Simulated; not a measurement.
Input file for the program: R-CCSD(T)/cc-pV(D+d)Z on CH6Si (SMILES C[SiH3]), a point of a torsion scan. Files ending in .json are basis or fitting sets from the Basis Set Exchange.

Input:
```yaml
crystal:
  periodic: [false, false, false]
  atoms:
    - {symbol: C, position_ang: [-0.98109458, -0.07879286, 0.00404067]}
    - {symbol: Si, position_ang: [0.90931095, 0.06841497, -0.01870823]}
    - {symbol: H, position_ang: [-1.41499297, 0.52938605, 0.79300117]}
    - {symbol: H, position_ang: [-1.29275232, -1.10513409, 0.17973830]}
    - {symbol: H, position_ang: [-1.41701333, 0.23888187, -0.93878605]}
    - {symbol: H, position_ang: [1.42614319, -0.03299250, 1.34817100]}
    - {symbol: H, position_ang: [1.29152607, 1.36907941, -0.57445738]}
    - {symbol: H, position_ang: [1.47908506, -0.99796360, -0.84505565]}
basis:
  gaussian:
    orbitals: cc-pV_D+d_Z.json
magnetization: {spin_polarized: false}
correlation: {method: ccsd_t, electrons: outside_noble_gas}
scf: {lower_state_search: off}
```

Output:

```
WARN dft: RAYON_NUM_THREADS=1 ignored (pool sized by the plan → 1); use --threads N
Functional definition: HF
these checks for a lower state are left out or cut short: stability, starts, cluster_reference, orbital_swaps, neighbouring_geometries, increment
integrals: 0.04 GiB planned
643 factors; integrals over basis functions are off by at most 1.2e-3 eV
mean field: 0.10 GiB planned
mean field evaluation 1: about -8986.4706 eV, gradient 2.1e1 eV
mean field evaluation 2: about -8986.4715 eV, gradient 2.1e1 eV
mean field evaluation 4: about -8987.8507 eV, gradient 2.1e0 eV
mean field evaluation 8: about -8987.8697 eV, gradient 2.3e-4 eV
mean field -8987.86968495 eV, -330.2981187250 hartree, gradient 9.1e-7 eV, S^2 0.000000; 0 other end points of the search recorded, 0 dependent functions left out
6 core orbitals not correlated
reference -8987.86968495 eV, -330.2981187250 hartree; 7, 7 occupied and 54, 54 virtual orbitals, 643 factors
second order -7.03253323 eV of doubles, -0.00000000 eV of singles
coupled cluster: 0.14 GiB planned
cycle   1  -7.89533365 eV  change   -8.6e-1 eV  update   6.3e-2
cycle   2  -8.18935536 eV  change   -2.9e-1 eV  update   2.0e-2
cycle   3  -8.20529519 eV  change   -1.6e-2 eV  update   4.8e-3
cycle   4  -8.20453771 eV  change    7.6e-4 eV  update   1.6e-3
cycle   5  -8.20429465 eV  change    2.4e-4 eV  update   4.1e-4
cycle   6  -8.20423125 eV  change    6.3e-5 eV  update   1.1e-4
cycle   7  -8.20422879 eV  change    2.5e-6 eV  update   3.0e-5
cycle   8  -8.20422840 eV  change    3.9e-7 eV  update   7.7e-6
perturbative correction -0.18970667 eV, -0.0069715914 hartree
Total energy: -8996.26362001 eV, -330.6065901489 hartree
Checks for a lower state left out: stability, starts, cluster_reference, orbital_swaps, neighbouring_geometries, increment
```

Self-consistency was reached.

Cost: around 1.7 core-seconds (rough).
